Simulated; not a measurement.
Pulling on the P1–P2 bond in P2 (multiplicity 1 held). Energies count from the point at 1.889 Å.


R- and RO- levels are restricted; in cc, def2 and unpolarised 6-31G sets they are followed outwards from rest. U- levels take the lowest unrestricted solution at each point, which mixes spins at long bonds. Active spaces are followed from rest. Of the coupled-cluster curves, these end over 12 kcal/mol above U-CCSD(T), on another limit or by the restricted method's failure: R-CCSDT(Q)/cc-pV(D+d)Z. Curves can end on different states.

Cores are frozen in the correlated methods.

Codes used: the program.

Energies in kcal/mol.

```tsv
R (Å)	U-SCS-MP2/cc-pV(D+d)Z	U-CCSD/cc-pV(D+d)Z	R-CCSDT/cc-pV(D+d)Z	R-CCSDT(Q)/cc-pV(D+d)Z	FIC-NEVPT4(SD) on CASSCF(10,8)/cc-pV(D+d)Z	FIC-MRCISD+Q on CASSCF(10,8)/cc-pV(D+d)Z
1.512	112.2	128.7	132.9	133.5	134.1	133.8
1.701	7.6	24.8	27.5	28.0	28.2	28.1
1.889	0.0	0.0	0.0	0.0	0.0	0.0
2.078	14.3	9.7	6.7	5.9	5.7	5.8
2.267	29.6	29.8	26.0	23.8	23.5	23.8
2.551	51.2	55.3	55.0	50.7	51.5	52.1
2.834	65.8	70.8	65.7	69.8	70.5	71.3
3.307	72.8	80.2	44.0	147.2	83.9	84.9
3.779	74.4	82.3	31.3	253.6	87.9	88.8
4.346	75.1	83.0	26.5	356.5	89.2	90.2
5.102	75.3	83.2	24.6	466.5	89.7	90.6
6.046	75.4	83.3	23.8	587.8	89.8	90.8
7.558	75.4	83.3	23.0	767.5	89.8	90.8
```

Doubts at one or more of the structures used: a spin-contaminated determinant (U-SCS-MP2/cc-pV(D+d)Z, U-CCSD/cc-pV(D+d)Z); T1 above 0.05 (U-CCSD/cc-pV(D+d)Z, R-CCSDT/cc-pV(D+d)Z, R-CCSDT(Q)/cc-pV(D+d)Z); the program's own flag: large difference (U-CCSD/cc-pV(D+d)Z); a restricted determinant that unrestricted orbitals would lower (R-CCSDT/cc-pV(D+d)Z, R-CCSDT(Q)/cc-pV(D+d)Z); other coupled-cluster roots lie near (R-CCSDT/cc-pV(D+d)Z, R-CCSDT(Q)/cc-pV(D+d)Z).
